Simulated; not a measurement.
Input (CCSD(T)/cc-pwCVTZ): A basis named .json is the Basis Set Exchange file of that set.

Input:
```yaml
crystal:
  periodic: [false, false, false]
  atoms:
    - {symbol: S, position_ang: [0.00640256, 0.00047292, 0.29069695]}
    - {symbol: O, position_ang: [-0.02787847, 1.30229518, -0.29234333]}
    - {symbol: O, position_ang: [0.01507336, -1.30324101, -0.28905056]}
basis:
  gaussian:
    orbitals: cc-pwCVTZ.json
total_charge: 1
magnetization: {spin_polarized: true, initial_magnetization: 1}
correlation: {method: ccsd_t, electrons: outside_noble_gas}
```

End of the output:

```
determinant -14881.07530027 eV, -546.8694305299 hartree, with singles and doubles -14898.83707394 eV, -547.5221636728 hartree
determinant -14880.85323116 eV, -546.8612696404 hartree, with singles and doubles -14897.14758260 eV, -547.4600760112 hartree
determinant -14879.99003310 eV, -546.8295476969 hartree, with singles and doubles -14897.22395472 eV, -547.4628826348 hartree
determinant -14878.53544581 eV, -546.7760926001 hartree, with singles and doubles -14894.52148776 eV, -547.3635688057 hartree
determinant -14877.99005505 eV, -546.7560498593 hartree, with singles and doubles -14893.75321779 eV, -547.3353354054 hartree
determinant -14881.22759134 eV, -546.8750271233 hartree, with singles and doubles -14898.69125758 eV, -547.5168050206 hartree
determinant -14881.07530027 eV, -546.8694305299 hartree, with singles and doubles -14898.73884886 eV, -547.5185539675 hartree
7 core orbitals not correlated
reference -14881.07530027 eV, -546.8694305299 hartree; 9, 8 occupied and 129, 130 virtual orbitals, 879 factors
second order -17.98510504 eV of doubles, -0.00000000 eV of singles
coupled cluster: 1.15 GiB planned
cycle   1  -17.66355058 eV  change   -2.0e-6 eV  update   3.3e-6
coupled cluster: 1.15 GiB planned
perturbative correction -1.06883198 eV, -0.0392788510 hartree
Total energy: -14899.80768283 eV, -547.5578328918 hartree
```
